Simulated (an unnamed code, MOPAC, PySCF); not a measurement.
Dimer: C2H2 (SMILES C#C) (first 4 atoms) with C2H2 (SMILES C#C); geometry from B3LYP-D3(BJ)/def2-TZVP, rigid monomers moved along the line of their centres of mass till C2···H7 is 4.89 Å.
(charge 0, multiplicity 1):
```xyz
8

C      0.7375    -0.1307    -0.6673
C     -0.4347     0.0978    -0.7500
H      1.7786    -0.3337    -0.5954
H     -1.4755     0.3007    -0.8253
C     -0.2625     0.0271     5.1931
C     -0.3475     0.0357     6.3876
H     -0.1872     0.0194     4.1306
H     -0.4228     0.0430     7.4475
```

Interaction energies are E(AB) − E(A) − E(B) at the monomers' geometry in the complex; basis-set methods are counterpoise corrected. Rows marked so take none.

Frozen-core correlation. CBS: X⁻³ extrapolation of the correlation energy, Hartree–Fock from the larger set. Rows in 3-21G, 6-311+G**, 6-31G* carry no dispersion term and start afresh at each structure (6-31G* with six Cartesian d functions). MP2/6-31G* freezes PySCF's default core. The state reached by PM3 isn't checked.

Programs: unnamed code; MOPAC for PM3 (differences of heats of formation); PySCF for 3-21G rows, 6-311+G** rows, 6-31G* rows, the dispersion terms. Values without a source in brackets are computed.

Other levels give for the interaction energy: PBE/def2-TZVPPD -8.2; B3LYP/def2-TZVPPD -6.6; B3LYP-D3(BJ)/def2-TZVPPD -9.9; wB97M-V/def2-TZVPPD -10.5; MP2/CBS(aug-cc-pVDZ, aug-cc-pVTZ) + ΔCCSD(T)/aug-cc-pVDZ -10.0 meV.

Common cheap choices:

```tsv
level	interaction energy (meV)	less -10.0 (MP2/CBS(aug-cc-pVDZ, aug-cc-pVTZ) + ΔCCSD(T)/aug-cc-pVDZ)
PM3	-2.1	7.9
HF/3-21G (no counterpoise)	-8.2	1.8
HF/6-31G* (no counterpoise)	-9.0	1.1
B3LYP/3-21G (no counterpoise)	-6.9	3.1
B3LYP/6-311+G** (no counterpoise)	-8.1	1.9
M06-2X/6-31G* (no counterpoise)	-8.5	1.6
MP2/6-31G*	-7.9	2.2
MP2/6-31G* (no counterpoise)	-8.6	1.4
```
